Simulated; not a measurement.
Spectroscopic constants of NaCl, closed-shell singlet (the spin of the measured ground state).

D_e counts from the fitted minimum to each atom's lowest state at the same level, without counterpoise. The singlet is restricted.

Correlated levels freeze the inner cores; with def2 sets outer-core shells near the valence are correlated too.

Run with Gaussian orbitals.

PBE/def2-TZVPP gives 93.68 kcal/mol for the bond energy D_e.

Question: How do the other levels lie against it? Give each less PBE: r2SCAN/def2-TZVPP, B3LYP/def2-TZVPP, wB97M-V/def2-TZVPP, B2PLYP/def2-TZVPP, CCSD(T)/def2-QZVPP.

Answer: r2SCAN/def2-TZVPP 2.98; B3LYP/def2-TZVPP -1.56; wB97M-V/def2-TZVPP 3.91; B2PLYP/def2-TZVPP -0.54; CCSD(T)/def2-QZVPP 3.26 kcal/mol. 3 of 5 lie above PBE; the widest gap is to wB97M-V/def2-TZVPP. Against measured D0 [from 0 K enthalpies of formation in NIST CCCBDB] plus the zero-point energy at CCSD(T)/def2-QZVPP; spin–orbit terms not removed, 97.89 kcal/mol, PBE is off by -4.21 kcal/mol.
